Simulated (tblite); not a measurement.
Problem. Write a Z-matrix for InChI=1S/C4H7O/c1-2-3-4-5/h2-3H,4H2,1H3/b3-2- as optimised with GFN2-xTB. (Doublet state.)

Solution. 
Z-matrix in Å and degrees, rows numbered from 1:
```
C 
C   1  1.4895
C   2  1.3332  1  126.90
C   3  1.4970  2  125.77  1     0.01
O   4  1.3093  3  118.09  2   179.89
H   1  1.0902  2  109.55  3  -120.91
H   1  1.0853  2  112.74  3     0.45
H   1  1.0901  2  109.60  3   121.93
H   2  1.0829  1  114.40  3   179.91
H   3  1.0811  2  120.02  1   179.91
H   4  1.1226  3  109.01  2    53.64
H   4  1.1227  3  109.03  2   -53.84
```

The 3 C–C bonds span 1.333 Å (C2=C3, drawn double) to 1.497 Å (C3–C4, drawn single), a spread of 0.164 Å. C2 (carbon bonded to 2 C and H) is planar (angles 126.9°, 118.7° and 114.4°, sum 360.0°, 0.00 Å off the plane of its three neighbours). Of the pairs four or more bonds apart, C4···H7 is among the closest relative to their van der Waals radii: 2.71 Å, 94 % of the sum of Bondi's values. C3 (carbon bonded to 2 C and H) is planar (angles 125.8°, 120.0° and 114.2°, sum 360.0°, 0.00 Å off the plane of its three neighbours).

The geometry is computed with GFN2-xTB (gas phase). This method treats the open shell by occupation alone, without spin polarisation.

Point group: Cs (tolerance 0.08 Å). Its GFN2-xTB frequencies are all real (lowest 74 cm⁻¹). Torsions: C2–C3–C4–O5 180°.

One conformer stands for the species.

Wall-clock times with 12 atoms in the input: GFN2-xTB harmonic vibrations run, 0.24 s; GFN2-xTB geometry optimisation, 0.57 s. They ran on one thread of AMD EPYC 7R43. The times give a sense of scale, and aren't a controlled comparison. The hosts were shared with other jobs, which can slow a run.
